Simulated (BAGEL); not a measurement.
# BH3 (SMILES B) at NEVPT2(6,7)/6-31G(d) (density fitting with qzvpp-jkfit, spherical functions)

Aim: the vertical electron affinity of BH3 at NEVPT2(6,7)/6-31G* (density fitting with qzvpp-jkfit, spherical functions), from 2 runs. 

Program for the calculation: BAGEL 1.2.2.

15 further runs of the same task are left out: 15 set aside as unsound or not needed.

### Step 1. The structure to begin with

The species is BH3 (4 atoms), meant as a singlet with charge 0. As SMILES, `B`. Geometry: relaxed at PBE0-D4/def2-TZVP.

Bond lengths: B1–H2 1.193 Å, B1–H3 1.193 Å, B1–H4 1.193 Å. Angles: H2–B1–H3 120.0°, H2–B1–H4 120.0°, H3–B1–H4 120.0°.

### Step 2. A single-point energy at NEVPT2(6,7)/6-31G(d) (density fitting with qzvpp-jkfit, spherical functions)

Contents of input.json:

```json
{ "bagel" : [

{
  "title" : "molecule",
  "basis" : "6-31gs.json",
  "df_basis" : "qzvpp-jkfit",
  "angstrom" : true,
  "geometry" : [
    { "atom" : "B", "xyz" : [    0.013900,   -0.015100,   -0.005100 ] },
    { "atom" : "H", "xyz" : [    0.982200,    0.381700,    0.568800 ] },
    { "atom" : "H", "xyz" : [   -0.276200,   -1.171800,    0.043000 ] },
    { "atom" : "H", "xyz" : [   -0.664400,    0.744900,   -0.626900 ] }
  ]
},
{
  "title" : "hf"
},
{
  "title" : "casscf",
  "nstate" : 1,
  "nact" : 7,
  "nclosed" : 1,
  "maxiter" : 200,
  "natocc" : true
},
{
  "title" : "nevpt2",
  "nstate" : 1,
  "nact" : 7,
  "nclosed" : 1,
  "maxiter" : 200,
  "natocc" : true,
  "ncore" : 1
}

]}
```

The basis set 6-31G* is read from a file made from the Basis Set Exchange's data (not shown).

On the command line:

```bash
$ BAGEL_NUM_THREADS=1 BAGEL input.json > input.out
```

Log:

```text
* using 1 threads per process

  ===============================================================
  ===============================================================

  *** Geometry ***

  { "atom" : "B", "xyz" : [      0.026267,     -0.028535,     -0.009638 ] },
  { "atom" : "H", "xyz" : [      1.856089,      0.721308,      1.074876 ] },
  { "atom" : "H", "xyz" : [     -0.521942,     -2.214381,      0.081258 ] },
  { "atom" : "H", "xyz" : [     -1.255534,      1.407657,     -1.184669 ] },

  Number of auxiliary basis functions:      129

  Since a DF basis is specified, we compute 2- and 3-index integrals:
    o Being stored without compression. Storage requirement is 0.000 GB

  Number of basis functions:       20
  Number of electrons      :        8

    * METHOD: MOLECULE                             0.01

  *** RHF ***

  === Nuclear Repulsion ===
     7.4188382348

      * DIIS with orbital gradients will be used.

  === RHF iteration (6-31gs.json) ===
      0        -26.37326870          0.01943365           0.00
      1        -26.38822751          0.00460979           0.00
      2        -26.38929472          0.00025831           0.00
      3        -26.38930118          0.00004554           0.00
      4        -26.38930136          0.00000526           0.00
      5        -26.38930136          0.00000040           0.00
      6        -26.38930136          0.00000006           0.00
      7        -26.38930136          0.00000001           0.00
    * SCF iteration converged.

    * Permanent dipole moment:
           (   -0.000033,     0.000020,     0.000079) a.u.

    * METHOD: HF                                   0.02

  ---------------------------
      CASSCF calculation
  ---------------------------

    * nstate   :      1
    * nclosed  :      1
    * nact     :      7
    * nvirt    :     12
  === CASSCF iteration (6-31gs.json) ===

    * Using the second-order algorithm

      0  0       -26.40381458     3.49e-03      0.01

      1  0       -26.43111204     4.14e-03      0.01

      2  0       -26.43599468     1.26e-03      0.01

      3  0       -26.43733909     9.16e-04      0.01

      4  0       -26.43771836     4.38e-04      0.01

      5  0       -26.43779783     1.76e-04      0.01

      6  0       -26.43781180     6.74e-05      0.01

      7  0       -26.43781409     2.57e-05      0.01

[... 147 lines of this table left out ...]

     82  0       -26.44143037     3.90e-08      0.01

     83  0       -26.44143037     2.02e-08      0.01

     84  0       -26.44143037     1.05e-08      0.01

     85  0       -26.44143037     5.41e-09      0.01

    * Second-order optimization converged. *

     guess   0:   closed 111....              open .......

  === FCI iteration ===

      0  0       -26.38903209     8.77e-03      0.00
      1  0       -26.43934579     2.11e-03      0.00
      2  0       -26.44136417     4.06e-04      0.00
      3  0       -26.44142837     6.77e-05      0.00
      4  0       -26.44143031     1.15e-05      0.00
      5  0       -26.44143037     2.47e-06      0.00
      6  0       -26.44143037     5.42e-07      0.00
      7  0       -26.44143037     9.10e-08      0.00
      8  0       -26.44143037     1.66e-08      0.00
      9  0       -26.44143037     2.85e-09      0.00
     10  0       -26.44143037     5.11e-10      0.00
     11  0       -26.44143037     1.04e-10      0.00
     12  0 *     -26.44143037     1.90e-11      0.00

     * ci vector, state   0, <S^2> = 0.0000
       222....     0.9852702700
       22...2.    -0.0609527534
       2.2.2..    -0.0568710170

    * METHOD: CASSCF                               0.90

    * freezing 1 orbital

  === DF-NEVPT2 calculation ===

    * 3-index integral transformation done
    * assembly done

      NEVPT2 correlation energy:   -0.0291601922      0.00

          (+0)      0.0000000000
          (+0)'     0.0000000000
          (+1)      0.0000000000
          (+1)'     0.0000000000
          (+2)      0.0000000000
          (-1)      0.0000000000
          (-1)'    -0.0109178626
          (-2)     -0.0182423295

      NEVPT2 total energy:        -26.4705905660

    * METHOD: NEVPT2                               0.98

  ===============================================================
```

It took 2 s on 1 thread of Arm Neoverse V2, shared host; peak memory 0.19 GiB.

### Step 3. The doublet anion at the same level

Contents of nevpt2.json:

```json
{ "bagel": [

{
  "title": "molecule",
  "basis": "6-31gs.json",
  "df_basis": "qzvpp-jkfit",
  "angstrom": "true",
  "geometry": [
    { "atom": "B", "xyz": [       0.013900,      -0.015100,      -0.005100 ] },
    { "atom": "H", "xyz": [       0.982200,       0.381700,       0.568800 ] },
    { "atom": "H", "xyz": [      -0.276200,      -1.171800,       0.043000 ] },
    { "atom": "H", "xyz": [      -0.664400,       0.744900,      -0.626900 ] }
  ]
},

{
  "title": "hf"
},

{
  "title": "casscf",
  "nstate": 1,
  "nact": 7,
  "nclosed": 1,
  "charge": -1,
  "nspin": 1,
  "maxiter": 200,
  "natocc": "true"
},

{
  "title": "nevpt2",
  "nstate": 1,
  "nact": 7,
  "nclosed": 1,
  "charge": -1,
  "nspin": 1,
  "maxiter": 200,
  "natocc": "true",
  "ncore": 1
}

]}
```

The basis set 6-31G* is read from a file made from the Basis Set Exchange's data (not shown).

On the command line:

```bash
$ BAGEL_NUM_THREADS=1 BAGEL nevpt2.json > nevpt2.out
```

Log:

```text
* using 1 threads per process

  ===============================================================
  ===============================================================

  *** Geometry ***

  { "atom" : "B", "xyz" : [      0.026267,     -0.028535,     -0.009638 ] },
  { "atom" : "H", "xyz" : [      1.856089,      0.721308,      1.074876 ] },
  { "atom" : "H", "xyz" : [     -0.521942,     -2.214381,      0.081258 ] },
  { "atom" : "H", "xyz" : [     -1.255534,      1.407657,     -1.184669 ] },

  Number of auxiliary basis functions:      129

  Since a DF basis is specified, we compute 2- and 3-index integrals:
    o Being stored without compression. Storage requirement is 0.000 GB

  Number of basis functions:       20
  Number of electrons      :        8

    * METHOD: MOLECULE                             0.01

  *** RHF ***

  === Nuclear Repulsion ===
     7.4188382348

      * DIIS with orbital gradients will be used.

  === RHF iteration (6-31gs.json) ===
      0        -26.37326870          0.01943365           0.00
      1        -26.38822751          0.00460979           0.00
      2        -26.38929472          0.00025831           0.00
      3        -26.38930118          0.00004554           0.00
      4        -26.38930136          0.00000526           0.00
      5        -26.38930136          0.00000040           0.00
      6        -26.38930136          0.00000006           0.00
      7        -26.38930136          0.00000001           0.00
    * SCF iteration converged.

    * Permanent dipole moment:
           (   -0.000033,     0.000020,     0.000079) a.u.

    * METHOD: HF                                   0.02

  ---------------------------
      CASSCF calculation
  ---------------------------

    * nstate   :      1
    * nclosed  :      1
    * nact     :      7
    * nvirt    :     12
  === CASSCF iteration (6-31gs.json) ===

    * Using the second-order algorithm

      0  0       -26.32597258     3.48e-02      0.01

      1  0       -26.35752051     4.98e-03      0.01

      2  0       -26.36659307     1.32e-03      0.01

      3  0       -26.36783298     6.65e-04      0.01

      4  0       -26.36815460     4.70e-04      0.01

      5  0       -26.36825161     2.66e-04      0.01

      6  0       -26.36827972     1.38e-04      0.01

      7  0       -26.36828753     6.98e-05      0.01

      8  0       -26.36828965     3.51e-05      0.01

      9  0       -26.36829021     1.77e-05      0.01

     10  0       -26.36829036     8.97e-06      0.01

     11  0       -26.36829040     4.57e-06      0.01

     12  0       -26.36829041     2.33e-06      0.01

     13  0       -26.36829042     1.19e-06      0.01

     14  0       -26.36829042     6.11e-07      0.01

     15  0       -26.36829042     3.14e-07      0.01

     16  0       -26.36829042     1.61e-07      0.01

     17  0       -26.36829042     8.26e-08      0.01

     18  0       -26.36829042     4.24e-08      0.01

     19  0       -26.36829042     2.18e-08      0.01

     20  0       -26.36829042     1.11e-08      0.01

     21  0       -26.36829042     5.69e-09      0.01

    * Second-order optimization converged. *

     guess   0:   closed 111....              open ...1...

  === FCI iteration ===

      0  0       -26.32422186     7.45e-03      0.00
      1  0       -26.36667937     1.72e-03      0.00
      2  0       -26.36822449     3.51e-04      0.00
      3  0       -26.36828762     6.74e-05      0.00
      4  0       -26.36829033     1.29e-05      0.00
      5  0       -26.36829042     1.93e-06      0.00
      6  0       -26.36829042     3.55e-07      0.00
      7  0       -26.36829042     6.71e-08      0.00
      8  0       -26.36829042     1.19e-08      0.00
      9  0       -26.36829042     1.91e-09      0.00
     10  0       -26.36829042     2.90e-10      0.00
     11  0 *     -26.36829042     5.21e-11      0.00

     * ci vector, state   0, <S^2> = 0.7500
       222a...    -0.9846661229
       a22ba..    -0.0560089489

    * METHOD: CASSCF                               0.24

    * freezing 1 orbital

  === DF-NEVPT2 calculation ===

    * 3-index integral transformation done
    * assembly done

      NEVPT2 correlation energy:   -0.0486195487      0.00

          (+0)      0.0000000000
          (+0)'     0.0000000000
          (+1)      0.0000000000
          (+1)'     0.0000000000
          (+2)      0.0000000000
          (-1)      0.0000000000
          (-1)'    -0.0234632664
          (-2)     -0.0251562824

      NEVPT2 total energy:        -26.4169099661

    * METHOD: NEVPT2                               1.06

  ===============================================================
```

Run time: 1.5 s. Hardware: 1 thread of Arm Neoverse V2, shared host; peak memory 0.19 GiB.

### Step 4. Summary of results

Level: NEVPT2(6,7)/6-31G* (density fitting with qzvpp-jkfit, spherical functions), 1 core orbital frozen.

| quantity | value |
| --- | --- |
| singlet BH3: total energy | -26.47059 Eh |
| doublet anion: total energy | -26.41691 Eh |
| vertical electron affinity (to the doublet anion) | -1.461 eV |

In words: The anion lies 1.46 eV (141 kJ/mol) above the neutral: the electron isn't bound at this level, and such a value depends on the basis. Without diffuse functions anions come out too high.
